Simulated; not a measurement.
# FH2OSi: composite energy at a relaxed geometry from a Python script

Aim: a composite energy at a relaxed geometry, for FH2OSi, run from a script. SMILES: O[SiH]F.

Computed with an electronic-structure code through its Python package. The levels of theory stand in the script.

## Step 1: Starting point

Bond lengths: O1–Si2 1.613 Å, Si2–F3 1.626 Å, O1–H4 0.960 Å, Si2–H5 1.448 Å. Angles: O1–Si2–F3 105.8°, O1–Si2–H5 115.1°, F3–Si2–H5 103.5°, Si2–O1–H4 122.3°.

No structure file is read: the coordinates are typed or built in the script.

## Step 2: The code

fh2osi_composite.py

```python
import dft as az
import numpy as np

BASIS_SET = 'def2-SVP'
FUNCTIONAL = 'PBE0'

GEOMETRY = '''
O    -0.85832   -0.78868    0.16171
Si    0.34522    0.19315    0.59728
F     0.10946    1.57566   -0.22630
H    -1.26081   -0.75064   -0.70861
H     1.66445   -0.22949    0.17592
'''

geometry = az.Crystal.molecule()
for line in GEOMETRY.strip().splitlines():
    symbol, *xyz = line.split()
    geometry = geometry.atom(symbol, [float(v) for v in xyz])

job = (
    geometry.calculation()
    .basis(gaussian=BASIS_SET)
    .functional(FUNCTIONAL)
    .spin('collinear', total=1)
)
symbols = [site.symbol for site in geometry.cartesian_sites]
start = np.array([site.position_ang for site in geometry.cartesian_sites], dtype=float)
report = job.relax(force_tolerance=0.01).run(threads=1, backend='cpu').report
end = np.array(report['positions_ang'])
print('final positions (A) and the move of each atom')
for symbol, xyz, old in zip(symbols, end, start):
    print(f'{symbol:2s} {xyz[0]:10.5f} {xyz[1]:10.5f} {xyz[2]:10.5f}   {np.linalg.norm(xyz - old):7.4f}')

minimum = az.Crystal.molecule()
for symbol, place in zip(symbols, end):
    minimum = minimum.atom(symbol, place.tolist())
at_minimum = minimum.calculation().spin('collinear', total=1)
level = lambda method, basis: at_minimum.basis(gaussian=basis).correlation(method).run(threads=1, backend='cpu').report
small, large, cluster = level('mp2', 'cc-pVDZ'), level('mp2', 'cc-pVTZ'), level('ccsd_t', 'cc-pVDZ')
corr = lambda each: (each['free_energy_ev'] - each['reference_energy_ev']) / 27.211386246
mp2_limit = (27 * corr(large) - 8 * corr(small)) / 19
pieces = {'HF / cc-pVTZ': large['reference_energy_ev'] / 27.211386246, 'MP2 correlation, DZ-TZ limit': mp2_limit, 'CCSD(T) - MP2 / cc-pVDZ': corr(cluster) - corr(small)}
for name, value in pieces.items():
    print(f'{name:32s} {value:14.6f} Ha')
print(f'{"sum":32s} {sum(pieces.values()):14.6f} Ha')
print('T1 diagnostic', round(cluster['correlation']['coupled_cluster']['t1_diagnostic'], 4))
```

## Step 3: What the engine is handed

The engine receives this input (first run):

```yaml
crystal:
  periodic: [false, false, false]
  atoms:
    - { symbol: O, position_ang: [-0.85832, -0.78868, 0.16171] }
    - { symbol: Si, position_ang: [0.34522, 0.19315, 0.59728] }
    - { symbol: F, position_ang: [0.10946, 1.57566, -0.2263] }
    - { symbol: H, position_ang: [-1.26081, -0.75064, -0.70861] }
    - { symbol: H, position_ang: [1.66445, -0.22949, 0.17592] }
basis:
  gaussian:
    orbitals: def2-SVP
hamiltonian:
  xc: pbe0
magnetization:
  spin_polarized: true
  initial_magnetization: 1.0
relax:
  f_tol: 0.01
```

## Step 4: Launch

Run with:

```bash
python fh2osi_composite.py
```

What it wrote:

```text
final positions (A) and the move of each atom
O    -0.62395   -0.89818   -0.27655    0.5089
Si    0.29101    0.24549    0.49498    0.1271
F     0.20728    1.66445   -0.30327    0.1529
H    -1.57524   -0.76222   -0.32923    0.4929
H     1.70089   -0.24954    0.41407    0.2418
HF / cc-pVTZ                        -464.552358 Ha
MP2 correlation, DZ-TZ limit          -0.653169 Ha
CCSD(T) - MP2 / cc-pVDZ               -0.025785 Ha
sum                                 -465.231312 Ha
T1 diagnostic 0.0152
```

Run time: 42 s. Hardware: 1 thread of Arm Neoverse V1, shared host; peak memory 0.27 GiB.

## Step 5: Path of the relaxation of run 0

Step by step:

| step | energy from step 1 (eV) | largest force component (eV/Å) |
| --- | --- | --- |
| 1 | 0.0000 | 1.1361 |
| 2 | -0.0550 | 0.6369 |
| 3 | -0.0712 | 0.1374 |
| 4 | -0.0732 | 0.0649 |
| 5 | -0.0770 | 0.3111 |
| 6 | -0.0810 | 0.3406 |
| 7 | -0.0850 | 0.6114 |
| 8 | -0.1024 | 0.5756 |
| 9 | -0.1033 | 0.7268 |
| 10 | -0.0718 | 2.3644 |
| 11 | -0.1320 | 0.3001 |
| 12 | -0.1410 | 0.4054 |
| 13 | -0.1433 | 0.1482 |
| 14 | -0.1443 | 0.0424 |
| 15 | -0.1446 | 0.0134 |
| 16 | -0.1446 | 0.0243 |
| 17 | -0.1447 | 0.0047 |

Step 1 is the start. Step 10 was tried and not accepted.

Before: Bond lengths: O1–Si2 1.613 Å, Si2–F3 1.626 Å, O1–H4 0.960 Å, Si2–H5 1.448 Å. Angles: O1–Si2–F3 105.8°, O1–Si2–H5 115.1°, F3–Si2–H5 103.5°, Si2–O1–H4 122.3°.

After: Bond lengths: O1–Si2 1.655 Å, Si2–F3 1.630 Å, O1–H4 0.962 Å, Si2–H5 1.496 Å. Angles: O1–Si2–F3 110.2°, O1–Si2–H5 105.5°, F3–Si2–H5 108.1°, Si2–O1–H4 118.3°.

Run 0 is this relaxation; the runs after it count from 1.

## Step 6: The runs side by side

From the records of these 3 runs:

| run | basis | method | energy (eV) | <S²> | iterations in all | CPU time (s) |
| --- | --- | --- | --- | --- | --- | --- |
| 1 | cc-pVDZ | mp2 | -12650.8858 | 0.75 | 16 | 0.46 |
| 2 | cc-pVTZ | mp2 | -12657.2924 | 0.75 | 12 | 1.8 |
| 3 | cc-pVDZ | ccsd_t | -12651.5874 | 0.75 | 24 | 3 |

## Step 7: Summary of results

| quantity | value |
| --- | --- |
| T1 diagnostic | 0.0152 |
| composite energy | -465.231312 Ha |
| runs compared | 3 |

**Reading.** All 3 runs converged (12 to 24 cycles). A T1 diagnostic under about 0.02 supports a single-reference treatment, as here. Run 0: The relaxation took 15 moves; the largest shift is 0.509 Å, of atom 1 (O). The sum leaves out core correlation, relativity, the Hartree-Fock basis error and zero-point energy; a DZ-TZ extrapolation is rough. The species is open-shell (spin multiplicity 2). Inner cores stay frozen, so this is valence correlation. For Al to Cl the sets with a tight d function, cc-pV(X+d)Z, are usual.
